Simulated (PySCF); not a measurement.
These 3 structures share the formula C5H8. The calculation used PySCF, PBE0-D3(BJ)/def2-SVP geometry optimisation, gas phase. One conformer each; no zero-point energy, no entropy. No frequencies were run at this level. Point groups hold within 0.08 Å.

Question: Rank from lowest to highest electronic energy at this level (kcal/mol).
A. `C#CC(C)C`
B. `[CH2:1]=[CH:2]/[CH:3]=[CH:4]/[CH3:5]` with C1–C2–C3–C4 180°
C. `C1C[C@H]2C[C@@H]12`

Answer: B (0.0), C (8.5), A (19.1).

As drawn, the lowest has a C=C bond outside aromatic rings, which the highest lacks; the highest has a C≡C bond, which the lowest lacks.

```tsv
SMILES	E (Eh)	E rel (kcal/mol)	dipole (D)	point group	A, B, C (MHz)
C=C/C=C/C	-194.93192	0.0	0.67	Cs	28618, 2155, 2030
C1C[C@H]2C[C@@H]12	-194.91835	8.5	0.28	Cs	9212, 6138, 4814
C#CC(C)C	-194.90146	19.1	0.72	Cs	7990, 3817, 2827
```

How do the relative energies change in single points at PBE0/pcSseg-1 (no added dispersion term) on the same geometries?

```
            SMILES  PBE0-D3(BJ)/def2-SVP (kcal/mol)  PBE0/pcSseg-1 (kcal/mol)  shift
         C=C/C=C/C                              0.0                       0.0    0.0
C1C[C@H]2C[C@@H]12                              8.5                      12.1   +3.6
          C#CC(C)C                             19.1                      18.3   -0.8
```

Each column counts from its own lowest isomer. The order is unchanged; the largest shift is 3.6 kcal/mol.

As an exercise, what shares would exp(−E/RT) give at 2000 K from these electronic energies alone (no entropy, no degeneracies)?

RT = 3.974 kcal/mol: C=C/C=C/C 88.8 %, C1C[C@H]2C[C@@H]12 10.4 %, C#CC(C)C 0.7 %.

Wall times with 13 atoms in the input: PBE0/pcSseg-1 NMR shielding (3 runs), 8.3 to 13 s each; PBE0-D3(BJ)/def2-SVP geometry optimisation (3 runs), 15 to 31 s each. They ran on one thread of Arm Neoverse V1 (where recorded). The times give a sense of scale, and aren't a controlled comparison. Some hosts were shared, so the times are rough.
